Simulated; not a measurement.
Input for the program: R-SVWN5/def2-TZVPPD on HCl (SMILES Cl). Files ending in .json are basis or fitting sets from the Basis Set Exchange.

Input:
```yaml
crystal:
  periodic: [false, false, false]
  atoms:
    - {symbol: Cl, position_ang: [0.37861971, 0.13707633, 3.59988699]}
    - {symbol: H, position_ang: [0.00556991, 0.32240905, 2.38102739]}
basis:
  gaussian:
    orbitals: def2-TZVPPD.json
hamiltonian:
  xc: {name: SVWN5}
scf: {lower_state_search: off}
```

It printed:

```
WARN dft: RAYON_NUM_THREADS=1 ignored (pool sized by the plan → 1); use --threads N
Functional definition: SVWN5
these checks for a lower state are left out or cut short: stability, starts, cluster_reference, orbital_swaps, neighbouring_geometries, increment
integrals: 0.01 GiB planned
383 factors; their error is unknown
mean field: 0.11 GiB planned
mean field evaluation 1: about -12498.4130 eV, gradient 1.2e1 eV
mean field evaluation 2: about -12498.3253 eV, gradient 1.5e1 eV
mean field evaluation 4: about -12498.7790 eV, gradient 6.7e-1 eV
mean field evaluation 8: about -12498.7727 eV, gradient 2.6e-3 eV
mean field -12498.77268830 eV, -459.3214243227 hartree, gradient 1.5e-6 eV, S^2 0.000000; 0 other end points of the search recorded, 0 dependent functions left out
reference -12498.77273425 eV, -459.3214260111 hartree; 9, 9 occupied and 59, 59 virtual orbitals, 383 factors
Total energy: -12498.77273425 eV, -459.3214260111 hartree
Checks for a lower state left out: stability, starts, cluster_reference, orbital_swaps, neighbouring_geometries, increment
```

Self-consistency was reached.

Cost: around 0.4 core-seconds (rough).
